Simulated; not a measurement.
Program: an electronic-structure code. Geometries: PBE0-D4/def2-TZVP. ΔE: electronic, gas phase. CBS: MP2 limit from def2 TZ/QZ plus the TZ coupled-cluster correction, frozen cores. This one scheme is used for every species. Functionals use def2-TZVPP. One conformer a species, not always the lowest.

`CCC(Cl)Cl` + H₂ → `ClCCl` + `CC`  (hydrogenolysis of a C–C bond)

```tsv
level	ΔE (kJ/mol)
RPA@PBE/def2-TZVPP	-40.4
CCSD(T)/def2-SVP	-33.6
```

(1) What does CCSD(T)/CBS give? (Best estimate.)

Largest T1 diagnostic among the species: 0.009.

Answers

(1) Computed: -38.6 kJ/mol. The listed levels differ from it by -1.8, 5.0 kJ/mol.

The D4 term adds +16.0 kJ/mol with B3LYP and +8.8 kJ/mol with PBE0; it sums over pairs of atoms, weighted by their polarisabilities, and B3LYP, whose exchange is more repulsive, gets the larger term. At CCSD(T), def2-SVP lies +4.9 kJ/mol from the extrapolated value and def2-TZVPP −1.7 kJ/mol.

B3LYP here is the variant with VWN-RPA as its local correlation; programs differ in this.

CCSD(T)/CBS has its own doubt, a few kJ/mol and more with outer-core shells, so smaller differences from it don't rank the levels.

Wall times of runs on species here (2 to 11 atoms): CCSD(T)/def2-SVP single point (4 runs), 0.1 to 4.7 s each; PBE0-D4/def2-TZVP vibrational analysis (4 runs), 0.15 s to 2.7 min each. They ran on 2 to 4 threads of Arm Neoverse N1 or Arm Neoverse V1 (where recorded). Some hosts were shared, and the program was a development build.
